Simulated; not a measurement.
A nudged elastic band was laid between two geometries of AlFH₂ (4 atoms, charge 0, multiplicity 1).

The calculation used an electronic-structure code, RKS PBE-D4/def2-TZVP.

```json
{"movable images": "5", "climbing image": "yes", "spring": "5.0 eV/Å²", "optimiser": "quadratic models (default)", "start path": "through a guess of the saddle point", "force threshold": "0.05 eV/Å", "iteration limit": "60", "end points": "relaxed"}
```

First end point:

```xyz
4
Properties=species:S:1:pos:R:3
Al 0.402 0.000 0.173
F 0.444 0.000 1.841
H 1.798 0.000 -0.578
H -1.032 0.000 -0.505
```

Last end point:

```xyz
4
Properties=species:S:1:pos:R:3
Al 0.062 0.000 -0.872
F 1.168 0.000 1.361
H 1.870 0.000 0.718
H -1.488 0.000 -0.276
```

**Question.** What changes between the two ends?

**Answer.** Bonds broken: Al1–F2, Al1–H3. Bonds formed: F2–H3. AlFH2 becomes AlH + FH.

**Question.** What energy profile does the band end with?

**Answer.** The run converged. The highest image is number 4 of 0 to 6, 296.7 kJ/mol above the first end and 24.3 kJ/mol above the last; the last end lies 272.4 kJ/mol above the first. Neighbouring images differ by up to 1.3 eV, so the band resolves the path poorly. A vibrational analysis at the climbing image gives one clearly imaginary mode, 996i cm⁻¹: a first-order saddle point. The orbitals stay closed-shell, which can raise the energy where a bond breaks towards radicals; this wasn't checked here.

| image | path coordinate (Å) | energy (kJ/mol) | Al1–F2 (Å) | Al1–H3 (Å) | F2–H3 (Å) |
| --- | --- | --- | --- | --- | --- |
| 0 | 0.00 | 0.0 | 1.67 | 1.59 | 2.77 |
| 1 | 0.38 | 24.3 | 1.66 | 1.58 | 2.42 |
| 2 | 0.76 | 100.8 | 1.69 | 1.58 | 2.01 |
| 3 | 1.14 | 224.2 | 1.79 | 1.62 | 1.59 |
| 4 | 1.52 | 296.7 | 1.99 | 1.77 | 1.18 |
| 5 | 1.81 | 279.2 | 2.24 | 2.03 | 0.99 |
| 6 | 2.10 | 272.4 | 2.49 | 2.41 | 0.95 |

**Question.** What is the geometry of the highest image?

**Answer.** 
```xyz
4
Properties=species:S:1:pos:R:3:forces:R:3
Al 0.251 0.000 -0.495 -0.02 0.00 0.00
F 0.990 0.000 1.353 0.00 0.00 0.01
H 1.746 0.000 0.444 0.00 0.00 -0.01
H -1.374 0.000 -0.370 0.02 0.00 0.00
```

Run time: 41 s on 1 thread of Arm Neoverse V1, on a shared host, peak memory 0.11 GiB.
